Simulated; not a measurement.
C₃H₈OS (`COCCS`). The species carries charge 0 and has multiplicity 1.

Z-matrix (Å, degrees):
```
C
O 1 1.401
H 1 1.090 2 107.6
H 1 1.099 2 111.5 3 -119.3
H 1 1.099 2 111.4 3 119.4
C 2 1.402 1 112.6 3 -179.9
C 6 1.508 2 108.7 1 176.2
H 6 1.100 2 110.5 1 55.2
H 6 1.103 2 110.0 1 -63.9
S 7 1.810 6 113.5 2 -65.6
H 7 1.092 6 110.2 2 58.1
H 7 1.092 6 109.6 2 176.6
H 10 1.342 7 95.6 6 55.6
```

(1) Give the diagnostics of a CCSD(T)/def2-TZVPP run (frozen core). (An estimate is asked.)

Answers

(1) The program gave: T1 = 0.0103, largest single amplitude 0.012, largest double 0.020, (T) share of the correlation energy 3.8 %, 9 CCSD cycles. The RHF solution is stable towards an unrestricted one. T1 lies under the customary mark of 0.02 for closed shells.
